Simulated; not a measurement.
Final energies of [silicon monoxide]+ in kcal/mol relative to the state "doublet", each level at its own relaxed geometry (unnamed code in def2-TZVP; correlated levels with the program's default frozen cores; the program runs unrestricted). A few starts can't show that the lowest structure is among them.

The multiplicity alone is fixed; the levels may sit in different spatial states of the open shells.

CCSD(T) started from a stationary point reached with PBE0/def2-TZVP. Its doublet then relaxed to a much longer bond, which marks the low-lying excited ²Π state; the four functionals keep the short bond of the ²Σ⁺ ground state. The CCSD(T) gap of 88.0 is therefore taken from an excited doublet: it is smaller than the gap from the ground state and can't be compared like for like with the functionals' gaps.

The structure taken as zero at frozen-core CCSD(T)/def2-TZVP (the long-bond excited doublet, not the ground-state geometry):

```xyz
2

Si     0.8234    -0.0079    -0.0225
O     -0.8234     0.0079     0.0225
```
Charge +1, spin multiplicity 2.

```json
[
 {"state": "doublet", "ends at CCSD(T) as": "bonds of the start (C∞v)", "PBE": "0.0", "r2SCAN": "0.0", "B3LYP (VWN5)": "0.0", "PBE0": "0.0", "CCSD(T)": "0.0"},
 {"state": "quartet", "ends at CCSD(T) as": "bonds of the start (C∞v)", "PBE": "95.2", "r2SCAN": "87.5", "B3LYP (VWN5)": "92.0", "PBE0": "87.2", "CCSD(T)": "88.0"}
]
```
